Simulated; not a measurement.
We consider 1T (CdI2-type) TaSe2, described by r²SCAN (plane waves, PAW).

Numerical settings: plane-wave cutoff 560 eV, 18×18×10 k mesh (along the axes of the cell as run), Fermi–Dirac smearing 0.05 eV, scalar-relativistic PAW data made under PBE.

Shape and atoms are relaxed at each volume.

Pressure at four volumes; x = ln(V/23.260 Å³). One pressure is withheld.

| V (Å³/atom) | x | P (GPa) |
|---|---|---|
| 22.330 | -0.0408 | 1.071 |
| 23.260 | 0.0000 | 0.002 |
| 23.725 | 0.0198 | -0.308 |
| 24.190 | 0.0392 | ? |

Question: Pass a parabola P(x) through the three rows shown, estimate the bulk modulus and its pressure derivative near zero pressure, and predict the withheld pressure.

Answer: Slopes between the rows: (0.002 − (1.071))/(0.0000 − (-0.0408)) = -26.20 and (-0.308 − (0.002))/(0.0198 − (0.0000)) = -15.66 GPa. Their difference over the span 0.0606 is c = 10.54/0.0606 = 173.9 GPa, so P(x) = 1.071 + (-26.20)(x − (-0.0408)) + 173.9 (x − (-0.0408))(x − (0.0000)). At the middle row B = −dP/dx = −[-26.20 + 173.9 × 0.0408] = 19.1 GPa, and B′ = dB/dP = 2c/B = 18.2. At x = 0.0392 the parabola gives -0.480 GPa; the run gives -0.525 GPa. The Birch–Murnaghan fit to the energies at all volumes has B0 = 19.1 GPa and B′ = 16.3.

Note: the cell comes from a level without a dispersion term, which matters for the spacing of layers, chains or molecules; the relaxation could not lower the start's symmetry, so the cell can be a saddle point above a distorted one; the cell has widely spaced layers and the level no dispersion term, so their spacing and the moduli can rest on weak binding.

Spin–orbit coupling is not included.
